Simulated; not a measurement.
in.yaml

```yaml
crystal:
  periodic: [false, false, false]
  atoms:
    - {symbol: Si, position_ang: [0.000000, 0.000000, 1.244597]}
    - {symbol: N, position_ang: [0.000000, 0.000000, -5.100402]}
    - {symbol: H, position_ang: [0.000000, 1.301958, 1.927902]}
    - {symbol: H, position_ang: [0.000000, -1.301958, 1.927902]}
basis:
  gaussian: {orbitals: 6-31G}
magnetization: {spin_polarized: false, initial_magnetization: 3}
correlation: {method: fic_nevpt4_sd, electrons: valence, active_space: {window: {electrons: 3, orbitals: 5}, states: [{multiplicity: 4, weights: [1, 0.5]}]}}
```

```sh
$ dft run in.yaml --threads 1 --pin off --events-out ev --progress --plain --max-ram 2393MiB
```

(1) Roughly how long does this take on 1 thread of Intel Xeon 6975P-C, shared host, and how much host memory?

```
531 factors; integrals over basis functions are off by at most 3.9e-8 eV
mean field evaluation 1: about -9359.5569 eV, gradient 2.1e1 eV
mean field evaluation 2: about -9359.5764 eV, gradient 2.1e1 eV
mean field evaluation 4: about -9359.9808 eV, gradient 2.1e1 eV
mean field evaluation 8: about -9360.0322 eV, gradient 2.1e1 eV
mean field evaluation 16: about -9363.3285 eV, gradient 1.2e-4 eV
mean field evaluation 32: about -9369.5775 eV, gradient 6.4e-3 eV
mean field evaluation 64: about -9358.7573 eV, gradient 1.2e1 eV
mean field evaluation 96: about -9359.9349 eV, gradient 7.7e-1 eV
mean field -9369.57748006 eV, -344.3256214645 hartree, gradient 5.2e-6 eV, S^2 3.750000; 2 other end points of the search recorded, 0 dependent functions left out
reference -9369.57748006 eV, -344.3256214645 hartree; 13, 10 occupied and 13, 16 virtual orbitals, 531 factors
state -9366.33730998 eV, -344.2065474104 hartree
state -9366.33709798 eV, -344.2065396195 hartree
state -9366.33730998 eV, -344.2065474104 hartree; corrected -9369.18163901 eV, -344.3110745744 hartree
state -9366.33709798 eV, -344.2065396195 hartree; corrected -9369.18142249 eV, -344.3110666171 hartree
state -9366.33730998 eV, -344.2065474104 hartree
state -9366.33709798 eV, -344.2065396195 hartree
state -9366.33730998 eV, -344.2065474104 hartree; corrected -9369.18163901 eV, -344.3110745743 hartree
state -9366.33709798 eV, -344.2065396195 hartree; corrected -9369.18142249 eV, -344.3110666171 hartree
state -9366.33730998 eV, -344.2065474104 hartree; corrected -9369.18163901 eV, -344.3110745744 hartree
state -9366.33709798 eV, -344.2065396195 hartree; corrected -9369.18142249 eV, -344.3110666171 hartree
state -9369.43214378 eV, -344.3202804546 hartree
state -9357.85902136 eV, -343.8949760505 hartree
state -9369.43214378 eV, -344.3202804546 hartree; corrected -9372.20586982 eV, -344.4222130065 hartree
state -9357.85902136 eV, -343.8949760505 hartree; corrected -9361.05590474 eV, -344.0124593474 hartree
state -9366.33730998 eV, -344.2065474104 hartree; corrected -9369.18163901 eV, -344.3110745744 hartree
state -9366.33709798 eV, -344.2065396195 hartree; corrected -9369.18142249 eV, -344.3110666171 hartree
1 active orbitals were swapped for others, from the solution at -9365.57443631 eV, -344.1785123199 hartree to that at -9366.33723932 eV, -344.2065448134 hartree; typed "places" are swapped only where nearly empty or full, and so, without "given_window_search", are "orbital_numbers", "shells" and a window whose orbitals a file names under [Active]
1 active orbitals were swapped for others, from the solution at -9366.33723932 eV, -344.2065448134 hartree to that at -9366.33723935 eV, -344.2065448145 hartree; typed "places" are swapped only where nearly empty or full, and so, without "given_window_search", are "orbital_numbers", "shells" and a window whose orbitals a file names under [Active]
WARN: 1 active orbitals are nearly empty or full. The corrections depend on them more than the energy does, and are more stable in an active space without them
Total energy: -9369.18156684 eV, -344.3110719219 hartree
```

Natural occupations, averaged over the states: 1.0000 1.0000 0.6667 0.3333 0.0000.

Before any correction even the lowest state lies above the reference determinant, by 3.24 eV, so the averaged orbitals or the space serve it badly.

## Answers

(1) 3.1 s wall and 0.15 GiB.
